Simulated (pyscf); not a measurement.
Optimised with ωB97X-D3(BJ)/def2-SVP in PySCF. Correlated levels are frozen-core, on RHF or UHF. ΔMP2 is the change of the MP2 total energy from the triple- to the quadruple-zeta basis.

Problem. For H₃C–In [singlet] + hydrogen fluoride (HF) → H₃C–InH–F, an insertion (singlet surface; F–H broken, F–In, H–In formed), PBE/def2-TZVP gives ΔE‡ = 15.5 kcal/mol and ΔE = -17.6 kcal/mol (zero: the separated reactants). In which direction and how far do M06-2X/def2-TZVP, ωB97M-D3(BJ)/def2-TZVP, CCSD(T)/def2-TZVPP + ΔMP2(QZVPP) move these?

Solution. M06-2X: ΔE‡ = 26.3 kcal/mol, ΔE = -19.4 kcal/mol; ωB97M-D3(BJ): ΔE‡ = 25.5 kcal/mol, ΔE = -18.8 kcal/mol; CCSD(T): ΔE‡ = 26.8 kcal/mol, ΔE = -16.5 kcal/mol. PBE's barrier lies under all of them, by 10.0 to 11.3 kcal/mol. Its reaction energy lies among theirs. Low barriers are usual for a GGA, whose delocalisation error favours stretched bonds. The same reactants have a lower exit, to F–In [singlet] + CH₄ (barrier -5.5 kcal/mol at ωB97M-D3(BJ), against +25.5 kcal/mol here). One saddle was located; it need not be the lowest between these sides. The CCSD(T) − MP2 part came from the unnamed code, without density fitting, on the same reference. The frozen core leaves the outer d or s,p core shells of the metals and heavy elements correlated in the MP2 and CC values, and def2-TZVPP describes them poorly, which can shift differences by a few kcal/mol. Elements past Kr carry the def2 core potentials, without spin-orbit coupling.
